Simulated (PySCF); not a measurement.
1,1-difluoro-2-chlorocyclopropane, C₃H₃ClF₂.
Atom-mapped SMILES: `[F:1][C:2]1([F:3])[CH2:4][C@H:5]1[Cl:6]` (hydrogens: H7, H8 on C4; H9 on C5)

Level of theory: PySCF 2.14.0, PBE0-D3(BJ)/def2-SVP geometry optimisation, gas phase.

What internal coordinates does the optimisation give?

```
  bond  length (pm)   order
 F1–C2        133.6  single
 C2–F3        132.9  single
 C2–C4        147.9  single
 C4–C5        152.5  single
C5–Cl6        174.6  single
 C2–C5        148.3  single
 C4–H7        109.3  single
 C4–H8        109.3  single
 C5–H9        109.3  single
```

Orders are formal, as drawn. A selection of angles:
```
    angle  degrees
 F1–C2–F3    110.4
 F1–C2–C4    119.5
 F1–C2–C5    118.4
 F3–C2–C4    119.5
 F3–C2–C5    119.7
 C4–C2–C5     62.0
 C2–C4–C5     59.2
 C2–C4–H7    118.9
 C2–C4–H8    116.3
 C5–C4–H7    117.4
 C5–C4–H8    116.6
 H7–C4–H8    116.3
C4–C5–Cl6    120.1
 C4–C5–H9    117.3
Cl6–C5–H9    113.4
 C2–C5–C4     58.9
C2–C5–Cl6    120.1
 C2–C5–H9    116.8
```

Dihedral angles: F1–C2–C4–C5 -108° (anticlinal); C2–C4–C5–Cl6 -109° (anticlinal); F1–C2–C5–C4 110° (anticlinal).

The 3-membered ring C2–C4–C5 has internal angles of 58.9° to 62.0°. The C–C distances run from 1.479 Å (C2–C4, drawn single) to 1.525 Å (C4–C5, drawn single), a spread of 0.046 Å.

Point group: C1 (no symmetry element, even within 0.4 Å). PBE0-D3(BJ)/def2-SVP frequencies: not computed here.

Hardware: one thread, x86-64 server (shared host). Cost: 32 s of wall time. This is the geometry optimisation.
